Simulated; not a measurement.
A nudged elastic band was laid between two geometries of C₃H₆N₂ (11 atoms, charge 0, multiplicity 1).

All numbers below come from RKS PBE0-D4/def2-SVP.

```
movable images  : 7
climbing image  : yes
spring          : 5.0 eV/Å²
optimiser       : quadratic models (default)
start path      : through a guess of the saddle point
force threshold : 0.03 eV/Å
iteration limit : 60
end points      : relaxed
```

First end point:

```xyz
11
Properties=species:S:1:pos:R:3
C -1.209 0.707 -0.120
N -0.236 -0.347 -0.065
C 0.450 -0.801 1.049
N 1.651 -0.915 0.585
C 1.116 -0.328 -0.653
H -0.819 1.694 0.197
H -1.600 0.803 -1.144
H -2.058 0.450 0.532
H 0.043 -1.044 2.040
H 1.498 0.687 -0.851
H 1.230 -0.961 -1.548
```

Last end point:

```xyz
11
Properties=species:S:1:pos:R:3
C -1.197 0.721 -0.154
N -0.216 -0.328 -0.163
C 0.317 -0.993 0.929
N 1.573 -1.018 0.629
C 1.204 -0.198 -0.536
H -1.438 1.015 -1.187
H -2.125 0.348 0.305
H -0.879 1.627 0.400
H -0.219 -1.423 1.786
H 1.584 0.835 -0.475
H 1.460 -0.643 -1.512
```

**Question.** What changes between the two ends?

**Answer.** No bond is made or broken. The dihedral H6–C1–N2–C3 goes from 60 to -178°. The two ends are copies of one structure, up to a mirror image or an exchange of like atoms.

**Question.** Give the energies along the band, and the barrier.

**Answer.** The forces met the threshold. The highest image is number 4 of 0 to 8, 7.7 kJ/mol above the ends, which have the same energy within 2 meV. A vibrational analysis at the climbing image gives one clearly imaginary mode, 173i cm⁻¹: a first-order saddle point.

```tsv
image	path coordinate (Å)	energy (kJ/mol)	dihedral H6–C1–N2–C3 (°)
0	0.00	0.0	60
1	0.43	1.2	77
2	0.86	4.0	94
3	1.29	6.6	111
4	1.71	7.7	128
5	2.13	6.7	141
6	2.54	4.0	154
7	2.95	1.2	168
8	3.36	0.0	-178
```

**Question.** What is the geometry of the highest image?

**Answer.** 
```xyz
11
Properties=species:S:1:pos:R:3
C -1.228 0.721 -0.158
N -0.193 -0.274 -0.096
C 0.352 -0.962 0.966
N 1.590 -1.055 0.603
C 1.204 -0.230 -0.552
H -0.866 1.604 -0.707
H -2.130 0.354 -0.678
H -1.527 1.061 0.847
H -0.162 -1.356 1.854
H 1.643 0.782 -0.527
H 1.383 -0.702 -1.532
```

**Question.** What are the harmonic wavenumbers there?

**Answer.** 173i, 156, 341, 476, 741, 927, 978, 1018, 1046, 1075, 1088, 1134, 1211, 1230, 1286, 1427, 1448, 1456, 1488, 1515, 1651, 3031, 3068, 3109, 3140, 3142, 3184 cm⁻¹.

The band took 9 iterations and of the order of 3 core-minutes.

Run time: 95 s on 2 threads of INTEL(R) XEON(R) PLATINUM 8581C CPU @ 2.30GHz (Emerald Rapids), with other jobs on the host, peak memory 0.23 GiB.
